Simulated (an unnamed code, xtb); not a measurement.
**Ranking isomers of CFOS+**

4 gas-phase structures of CFOS+, found in a search over its isomers (lower ones may exist). Each was relaxed with GFN2-xTB:

A. a singlet given by its coordinates
B. a singlet given by its coordinates
C. `O=C=[S+]F`, a singlet
D. `F[C+]=[O+][S-]`, a singlet

B (Å):

```xyz
4

C    -0.0326   -0.3883   -0.7707
F     0.4897   -1.5138   -0.9410
O    -0.6376    0.1522    0.1973
S    -0.3829    1.0983   -1.3947
```

Close contacts (Å): C1–F2 1.25, C1–O3 1.26, C1–S4 1.65, O3–S4 1.87.

A (Å):

```json
{"atom": "C", "x (Å)": "-0.2838", "y (Å)": "0.7452", "z (Å)": "-0.8500"}
{"atom": "F", "x (Å)": "0.9533", "y (Å)": "-0.2692", "z (Å)": "1.1711"}
{"atom": "O", "x (Å)": "-0.9591", "y (Å)": "-0.2347", "z (Å)": "-0.4798"}
{"atom": "S", "x (Å)": "-0.3828", "y (Å)": "0.5197", "z (Å)": "0.9212"}
```

Close contacts (Å): C1–O3 1.25, C1–S4 1.79, F2–S4 1.57, O3–S4 1.69.

**Question.** Estimate their order in r2SCAN-D4/def2-SVP energy at these geometries, lowest first.

**Answer.** Calculated order at r2SCAN-D4/def2-SVP: C (0.0), B (85.2), A (300.0), D (310.2) kJ/mol.

Energies above the lowest of each column, in kJ/mol; the last columns are at B3LYP-D3(BJ)/6-311G** geometries and were run for some of them only (a dash: not run or not comparable):

```tsv
structure	GFN2-xTB	HF/STO-3G	r2SCAN-D4/def2-SVP	B3LYP-D3(BJ)/6-311G**	CCSD(T)/def2-TZVPP
C	0.0	0.0	0.0	0.0	0.0
B	128.4	114.3	85.2	94.5	111.7
A	190.3	333.2	300.0	–	–
D	175.9	374.1	310.2	–	–
```

Every level run on C puts it lowest or level with the lowest. Frequencies (B3LYP-D3(BJ)/6-311G**) were run for B, C alone. Large T1 diagnostics make some coupled-cluster values less sure.

Over these structures GFN2-xTB departs from r2SCAN-D4/def2-SVP by 71.8 kJ/mol on average once a common shift is removed. The r2SCAN-D4/def2-SVP energy: about 3.5 s on a shared host (unnamed code, xtb 6.7.1 (Pople sets with spherical d functions)).
